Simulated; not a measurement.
Input file for the program: R-CCSD(T)/aug-cc-pVDZ on C2H6O (a complex), monomers drawn apart or pushed together.

Input:
```yaml
crystal:
  periodic: [false, false, false]
  atoms:
    - {symbol: O, position_ang: [0.13675347, 0.07344211, -0.50661807]}
    - {symbol: H, position_ang: [-0.67679926, 0.52212721, -0.75763626]}
    - {symbol: H, position_ang: [0.11647602, 0.04017528, 0.45891257]}
    - {symbol: C, position_ang: [-0.30814478, -0.57715385, 2.56735484]}
    - {symbol: C, position_ang: [0.32018162, 0.59023544, 2.61755852]}
    - {symbol: H, position_ang: [-1.38763490, -0.64599530, 2.62917005]}
    - {symbol: H, position_ang: [0.23163880, -1.51096223, 2.46630041]}
    - {symbol: H, position_ang: [1.39979948, 0.65944369, 2.55973803]}
    - {symbol: H, position_ang: [-0.21994012, 1.52354867, 2.72234332]}
basis:
  gaussian:
    orbitals: aug-cc-pVDZ
magnetization: {spin_polarized: false}
correlation: {method: ccsd_t, electrons: outside_noble_gas}
scf: {lower_state_search: off}
```

Output:

```
WARN dft: RAYON_NUM_THREADS=1 ignored (pool sized by the plan → 1); use --threads N
Functional definition: HF
these checks for a lower state are left out or cut short: stability, starts, cluster_reference, orbital_swaps, neighbouring_geometries, increment
integrals: 0.24 GiB planned
1197 factors; integrals over basis functions are off by at most 7.7e-4 eV
mean field: 0.26 GiB planned
mean field evaluation 1: about -4189.3629 eV, gradient 4.0e1 eV
mean field evaluation 2: about -4189.3626 eV, gradient 4.0e1 eV
mean field evaluation 4: about -4192.7882 eV, gradient 3.3e0 eV
mean field evaluation 8: about -4192.8213 eV, gradient 1.3e-4 eV
mean field -4192.82132941 eV, -154.0833418593 hartree, gradient 1.5e-6 eV, S^2 0.000000; 0 other end points of the search recorded, 0 dependent functions left out
3 core orbitals not correlated
reference -4192.82132941 eV, -154.0833418593 hartree; 10, 10 occupied and 110, 110 virtual orbitals, 1197 factors
second order -13.86740281 eV of doubles, -0.00000000 eV of singles
coupled cluster: 0.68 GiB planned
cycle   1  -14.39677718 eV  change   -5.3e-1 eV  update   8.1e-2
cycle   2  -14.75029330 eV  change   -3.5e-1 eV  update   2.5e-2
cycle   3  -14.84028983 eV  change   -9.0e-2 eV  update   1.3e-2
cycle   4  -14.83822110 eV  change    2.1e-3 eV  update   3.4e-3
cycle   5  -14.83810513 eV  change    1.2e-4 eV  update   1.4e-3
cycle   6  -14.83859952 eV  change   -4.9e-4 eV  update   3.5e-4
cycle   7  -14.83854687 eV  change    5.3e-5 eV  update   1.3e-4
cycle   8  -14.83852462 eV  change    2.2e-5 eV  update   3.6e-5
cycle   9  -14.83852773 eV  change   -3.1e-6 eV  update   1.4e-5
perturbative correction -0.46660064 eV, -0.0171472574 hartree
Total energy: -4208.12645778 eV, -154.6457949529 hartree
Checks for a lower state left out: stability, starts, cluster_reference, orbital_swaps, neighbouring_geometries, increment
```

The run converged.

Cost: roughly 12 core-seconds.
